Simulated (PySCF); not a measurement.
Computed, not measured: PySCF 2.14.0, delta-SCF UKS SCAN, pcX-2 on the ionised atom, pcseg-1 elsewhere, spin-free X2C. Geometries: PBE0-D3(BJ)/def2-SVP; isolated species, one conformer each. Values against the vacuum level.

Task: Order these sites by rising C 1s binding energy.
A. C2 in `[BH:1]1[CH:2]=[CH:3][CH:4]=[CH:5]1`
B. C2 in `[BH2:1]/[CH:2]=[CH:3]\[C:4]#[CH:5]`
C. C3 in `[CH2:1]1[CH2:2][CH2:3][S:4][CH2:5]1`
D. C5 in `[CH3:1]/[CH:2]=[CH:3]/[S:4][CH3:5]`

Result: A (289.66 eV), B (290.09 eV), C (291.05 eV), D (291.34 eV).

From the lowest up, the atoms are bonded to: C (double bond), H and B (289.66); C (double bond), H and B (290.09); S, C and 2 H (291.05); S and 3 H (291.34).

1 of these hole states is spin-contaminated (⟨S²⟩ 0.88, against 0.75; counted from 0.85) and less certain.

Timing: 4 timed runs behind this (inputs of 10 to 13 atoms) needed 12 to 50 s of wall time each, on one thread (processor not recorded).
